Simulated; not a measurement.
`O=CCC=O` + H₂ → `CC=O` + `C=O` at 600 K and 1 bar (hydrogenolysis of a C–C bond).

Computed with an electronic-structure code on PBE0-D4/def2-TZVP structures; ΔE is electronic, products minus reactants. CCSD(T)/CBS is the MP2 limit (def2-TZVPP, def2-QZVPP) plus CCSD(T) − MP2 in def2-TZVPP, frozen cores. This one scheme is used for every species. Each species was taken in one conformer, which may not be the lowest.

| species | CCSD(T)/CBS energy (Eh) | H − E (kJ/mol) | S (J/(mol·K)) |
| --- | --- | --- | --- |
| `O=CCC=O` | -266.87212 | 220.1 | 388.1 |
| H₂ | -1.17544 | 43.9 | 150.8 |
| `CC=O` | -153.66816 | 180.1 | 310.9 |
| `C=O` | -114.39408 | 92.5 | 246.7 |

H − E and S are ideal-gas, rigid-rotor, harmonic terms from PBE0-D4/def2-TZVP, for one conformer and one mirror image of each species. For small species the MP2-based limit differs from directly extrapolated CCSD(T) by up to some mEh (0.8 for H₂); such offsets cancel only in part. 1 Eh = 2625.50 kJ/mol, R = 8.31446 J/(mol·K).

**Question.** By hand: ΔE, ΔH, ΔS and ΔG.

**Answer.** ΔE = (-153.66816) + (-114.39408) − (-266.87212) − (-1.17544) = -0.01468 Eh = -38.5 kJ/mol. Δ(H − E) = 180.1 + 92.5 − 220.1 − 43.9 = 8.6, so ΔH = -29.9 kJ/mol. ΔS = 310.9 + 246.7 − 388.1 − 150.8 = 18.7 J/(mol·K). ΔG = -29.9 − 600 × (18.7)/1000 = -41.1 kJ/mol.

**Question.** By hand: the equilibrium constant, and the temperature at which ΔG would vanish if ΔH and ΔS stayed fixed.

**Answer.** log₁₀ K = −ΔG/(RT ln 10) = 3.6. ΔH and −TΔS have one sign here, so there is no such temperature.

TΔS isn't small against ΔH here. A doubt of 5 kJ/mol in ΔE shifts log₁₀ K by 0.4 here. Other conformers and mirror images would add mixing entropy, several J/(mol·K) or more a flexible species. Modes under 60 cm⁻¹, often nearly free rotors, make the harmonic entropy too high. These are equilibria of isolated gas molecules and say nothing of rates. Largest T1 diagnostic: 0.016 (customary marks: 0.02 for closed shells, 0.045 for open ones).

Wall times of runs on species here (2 to 9 atoms): PBE0-D4/def2-TZVPP single point (4 runs), 0.05 to 5.5 s each on 2 to 4 threads; CCSD(T)/def2-QZVPP single point (2 runs), 0.15 to 7 s each on 2 threads; CCSD(T)/def2-TZVPP single point (4 runs), 0.1 s to 2.6 min each on 2 to 4 threads; PBE0-D4/def2-TZVP relaxation (4 runs), 0.15 s to 2.1 min each on 2 to 4 threads; PBE0-D4/def2-TZVP vibrational analysis (4 runs), 0.15 s to 5.7 min each on 2 to 4 threads; MP2/def2-QZVPP single point, 42 s on 2 threads. The processor was Arm Neoverse V1 (where recorded). Some hosts were shared, so the times are rough. The program was a development build.
